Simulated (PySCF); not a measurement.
Methyl propanoate, C4H8O2.
Atom-mapped SMILES: `[CH3:1][CH2:2][C:3](=[O:4])[O:5][CH3:6]` (hydrogens: H7, H8, H9 on C1; H10, H11 on C2; H12, H13, H14 on C6)

Cartesian coordinates in Å at the PBE0-D3(BJ)/def2-SVP level; atoms count from 1:
```xyz
14
C4H8O2 angstrom
C     -2.221    0.214   -0.674
C     -1.087   -0.499    0.034
C      0.256    0.129   -0.224
O      0.467    1.056   -0.963
O      1.220   -0.482    0.477
C      2.531    0.024    0.300
H     -2.050    0.242   -1.759
H     -2.308    1.256   -0.334
H     -3.179   -0.292   -0.487
H     -1.013   -1.556   -0.277
H     -1.233   -0.535    1.126
H      3.170   -0.513    1.011
H      2.565    1.106    0.494
H      2.883   -0.151   -0.729
```

Level of theory: PBE0-D3(BJ)/def2-SVP geometry optimisation, gas phase (PySCF 2.14.0).

Take the most abundant isotopes and a rigid rotor. The values belong to one conformer with, in the numbering `[CH3:1][CH2:2][C:3](=[O:4])[O:5][CH3:6]`, C1–C2–C3–O4 -4°, C2–C3–O5–C6 179°.

(1) What are A, B and C (GHz)?

(2) Classify the top.

(3) Is it planar, by Δ = Ic − Ia − Ib?

(4) Give the other two planar moments, Paa and Pbb, and the rms extents of the mass along the axes.

(5) Which types of transition are allowed, and where do some lines up to J = 3 fall?

Answers

(1) Ia = 52.58, Ib = 233.87, Ic = 276.93 u·Å²; 505379 MHz·u·Å²/I gives 9612, 2161 and 1825 MHz, that is A = 9.6123, B = 2.1609, C = 1.8250 GHz.

(2) A near-prolate asymmetric top: κ = (2 × 2161 − 9612 − 1825)/(9612 − 1825) = -0.91.

(3) Not planar: Δ = Ic − Ia − Ib = -9.52 u·Å². For a rigid frame Δ = −2 Σ m c², so Σ m c² = 4.76 u·Å² lies off the ab plane: 4.73 from hydrogen and 0.03 from heavier atoms. The atom farthest from that plane is 0.96 Å away.

(4) Paa = Σ m a² = (Ib + Ic − Ia)/2 = 229.11 and Pbb = Σ m b² = (Ia + Ic − Ib)/2 = 47.82 u·Å². With the mass M = 88.05 u, the rms extents √(P/M) along a, b and c are 1.61, 0.74, 0.23 Å.

(5) The dipole components are |μa| = 0.52 D, |μb| = 1.59 D, |μc| = 0.01 D. The squared components, which scale the intensities, stand as 0.11 : 1.00 : 0.00 (a : b : c). Some lines, for components of 0.1 D or more:

```csv
type,branch,"J(Ka,Kc)",MHz,lower level (cm⁻¹)
a,Q,"1(1,0) ← 1(1,1)",336,0.382
b,R,"2(0,2) ← 1(1,1)",509,0.382
a,Q,"3(1,2) ← 3(1,3)",2016,1.018
a,R,"1(0,1) ← 0(0,0)",3986,0.000
b,R,"3(0,3) ← 2(1,2)",4787,0.636
a,R,"2(1,2) ← 1(1,1)",7636,0.382
b,Q,"1(1,0) ← 1(0,1)",7787,0.133
a,R,"2(0,2) ← 1(0,1)",7961,0.133
b,Q,"2(1,1) ← 2(0,2)",8134,0.398
a,R,"2(1,1) ← 1(1,0)",8308,0.393
b,Q,"3(1,2) ← 3(0,3)",8676,0.796
b,R,"1(1,1) ← 0(0,0)",11437,0.000
a,R,"3(1,3) ← 2(1,2)",11447,0.636
a,R,"3(0,3) ← 2(0,2)",11913,0.398
a,R,"3(2,2) ← 2(2,1)",11958,1.415
a,R,"3(2,1) ← 2(2,0)",12002,1.416
a,R,"3(1,2) ← 2(1,1)",12455,0.670
b,R,"2(1,2) ← 1(0,1)",15087,0.133
b,R,"3(1,3) ← 2(0,2)",18573,0.398
b,Q,"3(2,1) ← 3(1,2)",21913,1.085
b,Q,"2(2,0) ← 2(1,1)",22365,0.670
b,Q,"3(2,2) ← 3(1,3)",23873,1.018
b,R,"2(2,0) ← 1(1,1)",31009,0.382
b,R,"3(2,2) ← 2(1,1)",34312,0.670
b,Q,"3(3,1) ← 3(2,2)",38103,1.814
b,R,"3(3,1) ← 2(2,0)",50050,1.416
b,R,"3(3,0) ← 2(2,1)",50061,1.415
```

Whether it is a minimum is left open (no frequencies). Constants of a rigid frame at the computed geometry: no zero-point averaging, no centrifugal distortion. A rigid rotor knows nothing of internal rotation, which can split or shift real lines.

Rough CPU time on one thread of a shared machine: about 40 s. That covers the optimisation of the geometry.

The PBE0-D3(BJ)/def2-SVP geometry optimisation behind this (14 atoms in its input) needed 41 s of wall time on one thread (processor not recorded).
